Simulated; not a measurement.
System: C$_{2}$H$_{6}$B, net charge 0, doublet state. It need not be the lowest isomer of its formula. 
Geometry from a B3LYP-D3(BJ)/def2-TZVP optimisation:
```xyz
9

B      0.1175    -0.4618     0.2671
C      1.3541     0.0810    -0.4551
C     -1.2744     0.2494     0.2154
H      0.2262    -1.4746     0.8972
H      2.3245    -0.4048    -0.4255
H      1.3366     0.9932    -1.0465
H     -1.3039     1.1667    -0.3758
H     -1.6153     0.4836     1.2313
H     -2.0337    -0.4379    -0.1776
```
Charge 0, spin multiplicity 2.


Wanted: enthalpy of formation at 298 K (from the atomisation energy, B3LYP-D3(BJ)/def2-TZVP harmonic zero-point and thermal terms from the program, and the atoms' enthalpies of formation in the G2/97 table, which holds older values for B and Si; no spin-orbit terms, and no core term in the frozen-core levels), in eV. Valence correlation only, unless marked. UHF or UKS for open shells. No spin-orbit coupling. Non-relativistic. The coupled-cluster limit lacks core correlation, which all-electron functionals hold. CBS(X,Y): correlation extrapolated as X^-3; Hartree-Fock from the larger set (for Q and 5 zeta extrapolated as (X+1)exp(-9√X)).

```tsv
level	program	enthalpy of formation at 298 K (eV)	minus last row
PBE0/def2-TZVP	unnamed code	1.26	-0.37
r2SCAN0/def2-TZVPD	unnamed code	1.40	-0.23
CAM-B3LYP-D3(BJ)/def2-TZVPD	unnamed code + dftd3	1.13	-0.50
MP2/STO-3G	unnamed code	-1.34	-2.97
RI-MP2/CBS(aug-cc-pVTZ,aug-cc-pVQZ)	unnamed code	1.37	-0.26
CCSD/CBS(cc-pVTZ,cc-pVQZ)	unnamed code	1.92	0.29
CCSD(T)/CBS(cc-pVQZ,cc-pV5Z)	unnamed code	1.63	0.00
```
